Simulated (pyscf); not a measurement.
## 1,1-elimination: F–Si(F)(F)–Si(F)(F)–F → F–Si(F)(F)–F + F–Si:–F [singlet]

Gas phase, singlet surface, charge 0. Bonds broken: F1–Si2, Si2–Si5. Bonds formed: F1–Si5. Optimised with ωB97X-D3(BJ)/def2-SVP in PySCF.

Transition state (Å):

```xyz
8

F     -0.7524     0.9304     1.1968
Si    -1.4497    -0.7766     0.5675
F     -0.8206    -1.7804     1.6575
F     -2.9931    -0.6287     1.0026
Si    -0.1765     0.9757    -0.4901
F      0.4195     2.4570    -0.3022
F      1.1368     0.0903    -0.7413
F     -1.1664     1.1983    -1.7348
```

One imaginary mode, 177i cm⁻¹; descent along it reached the two sides named.

```json
[
 {"bond": "F1–Si2", "change": "breaks", "reactant side (Å)": "1.603", "saddle": "1.948", "product side": "2.6"},
 {"bond": "Si2–Si5", "change": "breaks", "reactant side (Å)": "2.303", "saddle": "2.410", "product side": "3.8"},
 {"bond": "F1–Si5", "change": "forms", "reactant side (Å)": "3.2", "saddle": "1.783", "product side": "1.604"}
]
```

Electronic energies relative to the reactant's lowest minimum found (kcal/mol):

```tsv
level	barrier	reaction energy	reverse barrier
ωB97X-D3(BJ)/def2-TZVP	49.7	+35.2	14.5
PBE/def2-TZVP	42.8	+28.5	14.4
r²SCAN/def2-TZVP	46.4	+32.7	13.8
B3LYP-D3(BJ)/def2-TZVP	47.8	+28.1	19.8
PBE0-D3(BJ)/def2-TZVP	47.5	+32.2	15.3
M06-2X/def2-TZVP	48.0	+26.9	21.1
ωB97M-D3(BJ)/def2-TZVP	45.1	+24.6	20.5
HF/def2-TZVP	61.6	+26.0	35.5
```

With ωB97M-D3(BJ)/def2-TZVP energies and thermal terms (ideal gas, 1 atm, RRHO with modes under 100 cm⁻¹ raised to 100, one conformer, R ln 2 for chiral ones without a mode under 150 cm⁻¹), in kcal/mol:

| T (K) | ΔH‡ | ΔG‡ | ΔH | ΔG |
|---|---|---|---|---|
| 298 | 43.9 | 43.5 | +23.0 | +11.8 |
| 600 | 43.5 | 43.2 | +22.0 | +0.8 |
| 900 | 43.1 | 43.1 | +20.9 | -9.5 |
| 1200 | 42.5 | 43.2 | +19.7 | -19.5 |

This is the saddle that the search found; another between the same sides may lie lower.
